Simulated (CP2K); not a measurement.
# C4H2N− (SMILES C#C[CH-]C#N), step by step

Wanted: a geometry optimisation (singlet C4H2N−, PM3), then energy and forces (triplet C4H2N−, PM3), then a geometry optimisation (triplet C4H2N−, PM3) of C4H2N. 

Program for the calculation: CP2K 2026.2.

4 further runs of the same task are left out: 3 that didn't finish, 1 set aside as unsound or not needed.

### Step 1. The structure to begin with

The species is C4H2N− (7 atoms), meant as a singlet with charge -1. As SMILES, `C#C[CH-]C#N`. The shape is that of a GFN2-xTB optimisation. The run starts from this shape.

Bond lengths: C1–C2 1.213 Å, C2–C3 1.383 Å, C3–C4 1.360 Å, C4–N5 1.172 Å, C1–H6 1.052 Å, C3–H7 1.090 Å. Angles: C1–C2–C3 177.8°, C2–C3–C4 123.1°, C3–C4–N5 178.1°, C2–C1–H6 176.0°, C2–C3–H7 118.7°, C4–C3–H7 118.2°.

### Step 2. A structure relaxation at PM3 (run 1)

The input, molecule.xyz:

```xyz
7

C     -0.666220    -0.903480     1.559340
C     -0.074660    -0.368750     0.645110
C      0.629820     0.267370    -0.360760
C      0.034240     0.804590    -1.459410
N     -0.443440     1.278960    -2.418240
H     -1.193130    -1.422730     2.307080
H      1.713400     0.344030    -0.273110
```

The input, run.inp:

```
&FORCE_EVAL
   METHOD QS
   &DFT
      CHARGE -1
      &QS
         METHOD PM3
         EPS_DEFAULT 1.0E-10
         &SE
            &COULOMB
               CUTOFF [angstrom] 50
               RC_RANGE [angstrom] 0
            &END COULOMB
            &EXCHANGE
               CUTOFF [angstrom] 50
               RC_RANGE [angstrom] 0
            &END EXCHANGE
         &END SE
      &END QS
      &POISSON
         PERIODIC NONE
         POISSON_SOLVER ANALYTIC
      &END POISSON
      &SCF
         SCF_GUESS ATOMIC
         EPS_SCF 1.0E-07
         MAX_SCF 150
         ADDED_MOS 4
         &DIAGONALIZATION
            ALGORITHM STANDARD
         &END DIAGONALIZATION
         &MIXING
            METHOD DIRECT_P_MIXING
            ALPHA 0.4
         &END MIXING
      &END SCF
      &PRINT
         &MOMENTS
            PERIODIC F
            REFERENCE COM
            MAX_MOMENT 1
         &END MOMENTS
         &MULLIKEN OFF
         &END MULLIKEN
         &HIRSHFELD OFF
         &END HIRSHFELD
      &END PRINT
   &END DFT
   &SUBSYS
      &CELL
         ABC 10.9 10.7 12.7
         PERIODIC NONE
      &END CELL
      &TOPOLOGY
         COORD_FILE_NAME molecule.xyz
         COORD_FILE_FORMAT XYZ
         &CENTER_COORDINATES
         &END CENTER_COORDINATES
      &END TOPOLOGY
   &END SUBSYS
&END FORCE_EVAL

&MOTION
   &GEO_OPT
      OPTIMIZER BFGS
      MAX_ITER 100
      MAX_FORCE 4.5E-04
      RMS_FORCE 3.0E-04
   &END GEO_OPT
   &PRINT
      &TRAJECTORY
         &EACH
            GEO_OPT 1
         &END EACH
      &END TRAJECTORY
      &FORCES ON
         &EACH
            GEO_OPT 1
         &END EACH
      &END FORCES
      &RESTART OFF
      &END RESTART
      &RESTART_HISTORY OFF
      &END RESTART_HISTORY
   &END PRINT
&END MOTION

&GLOBAL
   PROJECT run
   RUN_TYPE GEO_OPT
   PRINT_LEVEL LOW
&END GLOBAL
```

Started as:

```
$ OMP_NUM_THREADS=1 cp2k.psmp -i run.inp > run.out 2>&1
```

Standard output, shortened:

```text
CP2K| version string:                                       CP2K version 2026.2
[...]
 GLOBAL| Method name                                                        CP2K
[...]
 GLOBAL| Run type                                                        GEO_OPT
[...]
                             - Atoms:                                          7
[...]
                             - Spherical basis functions:                     22
[...]
 Number of electrons:                                                         24
[...]
     1 P_Mix/Diag. 0.40E+00    0.0     0.70942136       -17.9093055975 -1.79E+01
[...]
  *** SCF run converged in    21 steps ***
[...]
 ENERGY| Total FORCE_EVAL ( QS ) energy [hartree]            -24.440076667093628
[...]
 OPT| Step number                                                              0
[...]
 OPT| Total energy [hartree]                                      -24.4400766671
[...]
 OPT| Step number                                                              8
[...]
 OPT| Total energy [hartree]                                      -24.4408004068
[...]
 OPT| Step number                                                              9
[...]
 OPT| Total energy [hartree]                                      -24.4408007010
[...]
 ***                    GEOMETRY OPTIMIZATION COMPLETED                      ***
[...]
    13 DIIS/Diag.  0.41E-07    0.0     0.00000004       -24.4408007010 -2.84E-14
  *** SCF run converged in    13 steps ***
  Core-core repulsion energy [eV]:                           1283.34616222162094
  Core Hamiltonian energy [eV]:                             -1060.54379370505762
  Two-electron integral energy [eV]:                        -1775.74075630830930
  Electronic energy [eV]:                                   -1948.41417185921227
  Total energy [eV]:                                         -665.06800963759156
  Atomic reference energy [eV]:                               667.74090639631163
  Heat of formation [kcal/mol]:                                61.63846843779831
[...]
 SE_DIPOLE| Moment [Debye]         -0.88214824       1.05687869      -2.10966058
 SE_DIPOLE| Derivative [a.u.]       0.00000000       0.00000000       0.00000000
 ENERGY| Total FORCE_EVAL ( QS ) energy [hartree]            -24.440800701040068
[...]
```

It took 0.72 s on 1 thread of Arm Neoverse N1, shared host; peak memory 0.14 GiB.

Steps, from the record of the run:

```tsv
step	energy from the first frame kept (eV)	largest force (eV/Å)
1	0.0000	0.2458
2	-0.0009	0.0703
3	-0.0012	0.0486
4	-0.0013	0.0384
5	-0.0014	0.0184
6	-0.0014	0.0181
7	-0.0015	0.0237
8	-0.0015	0.0101
9	-0.0015	0.0029
10	-0.0015	0.0029
```

After the run. Bond lengths: C1–C2 1.204 Å, C2–C3 1.377 Å, C3–C4 1.374 Å, C4–N5 1.179 Å, C1–H6 1.057 Å, C3–H7 1.089 Å. Angles: C1–C2–C3 178.6°, C2–C3–C4 122.1°, C3–C4–N5 178.7°, C2–C1–H6 179.6°, C2–C3–H7 119.1°, C4–C3–H7 118.8°.

### Step 3. The triplet: energy and forces at PM3 (run 2)

The input, molecule.xyz:

```xyz
7

C      4.523114     4.503977     7.937223
C      5.120563     5.057902     7.050868
C      5.833447     5.686502     6.054665
C      5.221925     6.225752     4.948537
N      4.721740     6.696833     3.991028
H      3.991893     4.019299     8.711540
H      6.916379     5.762919     6.145209
```

The input, molecule.inp:

```
&GLOBAL
   PROJECT molecule
   RUN_TYPE ENERGY_FORCE
   PRINT_LEVEL MEDIUM
&END GLOBAL

&FORCE_EVAL
   METHOD Quickstep
   &DFT
      CHARGE -1
      MULTIPLICITY 3
      LSD T
      &QS
         METHOD PM3
         EPS_DEFAULT 1.0E-10
         &SE
            &COULOMB
               CUTOFF [angstrom] 50
               RC_RANGE [angstrom] 0
            &END COULOMB
            &EXCHANGE
               CUTOFF [angstrom] 50
               RC_RANGE [angstrom] 0
            &END EXCHANGE
         &END SE
      &END QS
      &POISSON
         PERIODIC NONE
         POISSON_SOLVER ANALYTIC
      &END POISSON
      &SCF
         SCF_GUESS ATOMIC
         EPS_SCF 1.0E-07
         MAX_SCF 100
         ADDED_MOS 8
         &DIAGONALIZATION
            ALGORITHM STANDARD
         &END DIAGONALIZATION
         &MIXING
            METHOD DIRECT_P_MIXING
            ALPHA 0.4
         &END MIXING
      &END SCF
      &PRINT
         &MOMENTS
            PERIODIC F
            REFERENCE COM
            MAX_MOMENT 1
         &END MOMENTS
         &MO ON
            ENERGIES T
            OCCUPATION_NUMBERS T
            NDIGITS 6
            &EACH
               QS_SCF 0
            &END EACH
            ADD_LAST NUMERIC
         &END MO
         &HIRSHFELD OFF
         &END HIRSHFELD
      &END PRINT
   &END DFT
   &SUBSYS
      &CELL
         ABC 10.9 10.7 12.7
         PERIODIC NONE
      &END CELL
      &TOPOLOGY
         COORD_FILE_NAME molecule.xyz
         COORD_FILE_FORMAT XYZ
         &CENTER_COORDINATES
         &END CENTER_COORDINATES
      &END TOPOLOGY
   &END SUBSYS
   &PRINT
      &FORCES ON
      &END FORCES
   &END PRINT
&END FORCE_EVAL
```

Started as:

```
$ OMP_NUM_THREADS=1 cp2k.psmp -i molecule.inp -o molecule.out
```

Standard output:

```text
CP2K| version string:                                       CP2K version 2026.2
 CP2K| Input file name                                              molecule.inp

 GLOBAL| Basis set file name                                           BASIS_SET
 GLOBAL| Potential file name                                           POTENTIAL
 GLOBAL| Coordinate file name                                       molecule.xyz
 GLOBAL| Method name                                                        CP2K
 GLOBAL| Project name                                                   molecule
 GLOBAL| Run type                                                   ENERGY_FORCE
 GLOBAL| FFT library                                                       FFTW3
 GLOBAL| Diagonalization library                                       ScaLAPACK
 GLOBAL| Global print level                                               MEDIUM
 GLOBAL| Total number of message passing processes                             1
 GLOBAL| Number of threads for this process                                    1
 GLOBAL| CPU model name                                                  UNKNOWN

 CELL| Volume [angstrom^3]:                                          1481.201000
 CELL| Vector a [angstrom]:      10.900     0.000     0.000   |a| =    10.900000
 CELL| Vector b [angstrom]:       0.000    10.700     0.000   |b| =    10.700000
 CELL| Vector c [angstrom]:       0.000     0.000    12.700   |c| =    12.700000
 CELL| Angle (b,c), alpha [degree]:                                    90.000000
 CELL| Angle (a,c), beta  [degree]:                                    90.000000
 CELL| Angle (a,b), gamma [degree]:                                    90.000000
 CELL| Numerically orthorhombic:                                             YES
 CELL| Periodicity                                                          NONE

 GENERATE|  Preliminary Number of Bonds generated:                             0
 GENERATE|  Achieved consistency in connectivity generation.

                                   2008 - 2015

 SEMIEMPIRICAL|                             Coulomb Integral cutoff/taper values
 SEMIEMPIRICAL| Cutoff [a.u.]                                             94.486
 SEMIEMPIRICAL| Taper  [a.u.]                                             94.486
 SEMIEMPIRICAL| Range  [a.u.]                                              0.000

 SEMIEMPIRICAL|                            Exchange Integral cutoff/taper values
 SEMIEMPIRICAL| Cutoff [a.u.]                                             94.486
 SEMIEMPIRICAL| Taper  [a.u.]                                             94.486
 SEMIEMPIRICAL| Range  [a.u.]                                              0.000

 ATOMIC KIND INFORMATION

  1. Atomic kind: C                                     Number of atoms:       4

     Orbital Basis Set                                             Carbon_STO-6G

       Number of orbital shell sets:                                           2
       Number of orbital shells:                                               2
       Number of primitive Cartesian functions:                               12
       Number of Cartesian basis functions:                                    4
       Number of spherical basis functions:                                    4
       Norm type:                                                              2

     AE Potential information for                                         Carbon
       Gaussian exponent of the core charge distribution:               3.373250
       Electronic configuration (s p d ...):                       2   2   0   0

  2. Atomic kind: N                                     Number of atoms:       1

     Orbital Basis Set                                           Nitrogen_STO-6G

       Number of orbital shell sets:                                           2
       Number of orbital shells:                                               2
       Number of primitive Cartesian functions:                               12
       Number of Cartesian basis functions:                                    4
       Number of spherical basis functions:                                    4
       Norm type:                                                              2

     AE Potential information for                                       Nitrogen
       Gaussian exponent of the core charge distribution:               3.555556
       Electronic configuration (s p d ...):                       2   3   0   0

  3. Atomic kind: H                                     Number of atoms:       2

     Orbital Basis Set                                           Hydrogen_STO-6G

       Number of orbital shell sets:                                           1
       Number of orbital shells:                                               1
       Number of primitive Cartesian functions:                                6
       Number of Cartesian basis functions:                                    1
       Number of spherical basis functions:                                    1
       Norm type:                                                              2

     AE Potential information for                                       Hydrogen
       Gaussian exponent of the core charge distribution:              12.500000
       Electronic configuration (s p d ...):                       1   0   0   0

 MOLECULE KIND INFORMATION

 All atoms are their own molecule, skipping detailed information

 TOTAL NUMBERS AND MAXIMUM NUMBERS

[... 70 lines left out ...]
  Step     Update method      Time    Convergence         Total energy    Change
[... 34 lines left out ...]
    34 DIIS/Diag.  0.17E-02    0.0     0.03215141       -24.3187605591  4.44E-04
    35 DIIS/Diag.  0.13E-02    0.0     0.00771900       -24.3185065567  2.54E-04
    36 DIIS/Diag.  0.14E-02    0.0     0.00822294       -24.3185941400 -8.76E-05
    37 DIIS/Diag.  0.12E-02    0.0     0.01985784       -24.3183652483  2.29E-04
    38 DIIS/Diag.  0.98E-03    0.0     0.01996101       -24.3179262447  4.39E-04
    39 DIIS/Diag.  0.81E-03    0.0     0.00800116       -24.3177039245  2.22E-04
    40 DIIS/Diag.  0.65E-03    0.0     0.00208736       -24.3176539826  4.99E-05
    41 DIIS/Diag.  0.62E-03    0.0     0.00337771       -24.3176617848 -7.80E-06
    42 DIIS/Diag.  0.62E-03    0.0     0.00880405       -24.3176906644 -2.89E-05
    43 DIIS/Diag.  0.60E-03    0.0     0.00087562       -24.3176765237  1.41E-05
    44 DIIS/Diag.  0.60E-03    0.0     0.00327326       -24.3176694088  7.11E-06
    45 DIIS/Diag.  0.65E-03    0.0     0.00395234       -24.3177037660 -3.44E-05
    46 DIIS/Diag.  0.61E-03    0.0     0.00375492       -24.3176612859  4.25E-05
    47 DIIS/Diag.  0.61E-03    0.0     0.00228660       -24.3176405321  2.08E-05
    48 DIIS/Diag.  0.60E-03    0.0     0.00177400       -24.3176386313  1.90E-06
    49 DIIS/Diag.  0.59E-03    0.0     0.00579710       -24.3176409078 -2.28E-06
    50 DIIS/Diag.  0.67E-03    0.0     0.00769163       -24.3176972958 -5.64E-05
    51 DIIS/Diag.  0.61E-03    0.0     0.00150676       -24.3176220850  7.52E-05
    52 DIIS/Diag.  0.62E-03    0.0     0.00322067       -24.3176357627 -1.37E-05
    53 DIIS/Diag.  0.64E-03    0.0     0.00333878       -24.3176530609 -1.73E-05
    54 DIIS/Diag.  0.64E-03    0.0     0.00071742       -24.3176316394  2.14E-05
    55 DIIS/Diag.  0.65E-03    0.0     0.00657021       -24.3176390005 -7.36E-06
    56 DIIS/Diag.  0.56E-03    0.0     0.00123388       -24.3175665635  7.24E-05
    57 DIIS/Diag.  0.55E-03    0.0     0.00694262       -24.3175544703  1.21E-05
    58 DIIS/Diag.  0.53E-03    0.0     0.00221117       -24.3174923458  6.21E-05
    59 DIIS/Diag.  0.52E-03    0.0     0.00069319       -24.3175083739 -1.60E-05
    60 DIIS/Diag.  0.54E-03    0.0     0.00270321       -24.3175112502 -2.88E-06
    61 DIIS/Diag.  0.63E-03    0.0     0.00419866       -24.3175396815 -2.84E-05
    62 DIIS/Diag.  0.65E-03    0.0     0.02067360       -24.3175802592 -4.06E-05
    63 DIIS/Diag.  0.60E-03    0.0     0.03040530       -24.3173810709  1.99E-04
    64 DIIS/Diag.  0.56E-03    0.0     0.02241183       -24.3176535744 -2.73E-04
    65 DIIS/Diag.  0.60E-03    0.0     0.01440124       -24.3174627160  1.91E-04
    66 DIIS/Diag.  0.75E-03    0.0     0.02294148       -24.3173415550  1.21E-04
    67 DIIS/Diag.  0.11E-02    0.0     0.05753580       -24.3170548391  2.87E-04
    68 DIIS/Diag.  0.73E-03    0.0     0.01862217       -24.3176504396 -5.96E-04
    69 DIIS/Diag.  0.73E-03    0.0     0.02358051       -24.3178310861 -1.81E-04
    70 DIIS/Diag.  0.88E-03    0.0     0.01634917       -24.3176195273  2.12E-04
    71 DIIS/Diag.  0.88E-03    0.0     0.06399674       -24.3177569338 -1.37E-04
    72 DIIS/Diag.  0.12E-02    0.0     0.09214274       -24.3171204524  6.36E-04
    73 DIIS/Diag.  0.10E-02    0.0     0.04773837       -24.3181790385 -1.06E-03
    74 DIIS/Diag.  0.99E-03    0.0     0.01139627       -24.3175739968  6.05E-04
    75 DIIS/Diag.  0.69E-03    0.0     0.02059292       -24.3176779470 -1.04E-04
    76 DIIS/Diag.  0.71E-03    0.0     0.00673663       -24.3174906954  1.87E-04
    77 DIIS/Diag.  0.72E-03    0.0     0.00305693       -24.3174192488  7.14E-05
    78 DIIS/Diag.  0.66E-03    0.0     0.01594862       -24.3173981575  2.11E-05
    79 DIIS/Diag.  0.77E-03    0.0     0.02650281       -24.3172440791  1.54E-04
    80 DIIS/Diag.  0.62E-03    0.0     0.03703424       -24.3174991392 -2.55E-04
    81 DIIS/Diag.  0.68E-03    0.0     0.05959670       -24.3178390442 -3.40E-04
    82 DIIS/Diag.  0.96E-03    0.0     0.02732838       -24.3172695205  5.70E-04
    83 DIIS/Diag.  0.21E-02    0.0     0.02040875       -24.3168114690  4.58E-04
    84 DIIS/Diag.  0.11E-02    0.0     0.01710630       -24.3172072729 -3.96E-04
    85 DIIS/Diag.  0.17E-02    0.0     0.05567918       -24.3169128128  2.94E-04
    86 DIIS/Diag.  0.61E-03    0.0     0.02260693       -24.3175789610 -6.66E-04
    87 DIIS/Diag.  0.70E-03    0.0     0.07042241       -24.3177968315 -2.18E-04
    88 DIIS/Diag.  0.15E-02    0.0     0.01925316       -24.3170449749  7.52E-04
    89 DIIS/Diag.  0.10E-02    0.0     0.02159971       -24.3172743878 -2.29E-04
    90 DIIS/Diag.  0.86E-03    0.0     0.02691090       -24.3174731300 -1.99E-04
    91 DIIS/Diag.  0.96E-03    0.0     0.02819290       -24.3177325784 -2.59E-04
    92 DIIS/Diag.  0.99E-03    0.0     0.02329832       -24.3174575205  2.75E-04
    93 DIIS/Diag.  0.95E-03    0.0     0.07489971       -24.3176617859 -2.04E-04
    94 DIIS/Diag.  0.16E-02    0.0     0.19040178       -24.3168623706  7.99E-04
    95 P_Mix/Diag. 0.40E+00    0.0     0.01106356       -24.3196433063 -2.78E-03
    96 DIIS/Diag.  0.87E-03    0.0     0.02093438       -24.3197902120 -1.47E-04
    97 DIIS/Diag.  0.17E-02    0.0     0.04548679       -24.3193157136  4.74E-04
    98 DIIS/Diag.  0.25E-02    0.0     0.01666511       -24.3208624061 -1.55E-03
    99 DIIS/Diag.  0.22E-02    0.0     0.00248854       -24.3202128778  6.50E-04
   100 DIIS/Diag.  0.22E-02    0.0     0.11178267       -24.3201321811  8.07E-05

  Leaving inner SCF loop after reaching   100 steps.

  Core-core repulsion energy [eV]:                           1283.34620497744140
  Core Hamiltonian energy [eV]:                             -1051.24268073704457
  Two-electron integral energy [eV]:                        -1787.77595292618707
  Electronic energy [eV]:                                   -1945.13065720013810

  Total energy [eV]:                                         -661.78445222269670

  Atomic reference energy [eV]:                               667.74090639631163
  Heat of formation [kcal/mol]:                               137.35910726209960

 *******************************************************************************
 *   ___                                                                       *
 *  /   \                                                                      *
 * [ABORT]                                                                     *
 *  \___/     SCF run NOT converged. To continue the calculation regardless,   *
 *    |             please set the keyword IGNORE_CONVERGENCE_FAILURE.         *
 *  O/|                                                                        *
 * /| |                                                                        *
 * / \                                                            qs_scf.F:702 *
 *******************************************************************************

 ===== Routine Calling Stack =====

            4 scf_env_do_scf
            3 qs_energies
            2 qs_forces
            1 CP2K

Program received signal SIGABRT: Process abort signal.

Backtrace for this error:
#0  0x51255f4ff957 in ???
#1  0x51257fdb4cac in __pthread_kill_implementation
#2  0x51257fd5bfb7 in raise
#3  0x51257fd45d37 in abort
#4  0x51255fbd2d83 in ???
#5  0x51255fbd4297 in ???
#6  0x512560aa99ab in ???
#7  0x512560ab3c7b in ???
#8  0x51256092555b in ???
#9  0x51255f7b4d13 in ???
#10  0x51255f5aa0cf in ???
#11  0x51255fe8745f in ???
#12  0x51255fe89d0b in ???
#13  0x51255f5a0db3 in ???
#14  0x51255f59ef13 in ???
#15  0x51257fd46573 in __libc_start_call_main
#16  0x51257fd46657 in __libc_start_main_impl
#17  0x51255f59f06f in ???
#18  0xffffffffffffffff in ???
```

It took 0.64 s on 1 thread of Arm Neoverse N1, shared host; peak memory 0.14 GiB.

The iterations ended before the threshold was met.

[end of part 1 of 2]
